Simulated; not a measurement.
We consider hcp Re, described by r²SCAN (plane waves, PAW).

Numerical settings: plane-wave cutoff 600 eV, 18×18×12 k mesh (along the axes of the cell as run), Fermi–Dirac smearing 0.1 eV, finite displacements, no spin polarisation, scalar-relativistic PAW data made under PBE.

Computed at the level's own relaxed cell.

```
CELL_PARAMETERS angstrom
      2.75834     0.00000     0.00000
     -1.37917     2.38879     0.00000
      0.00000     0.00000     4.46119
ATOMIC_POSITIONS crystal
  Re 0.66667 0.33333 0.75000
  Re 0.33333 0.66667 0.25000
```

Harmonic phonon frequencies (cm⁻¹; i marks an imaginary mode):

```
q point              frequencies
-------  -----------------------
Γ               0 0 0 71 112 112
M        109 113 115 169 196 203
A            81 81 81 81 167 167
```

No imaginary mode appears at these points.

The program is a code for electronic structure.
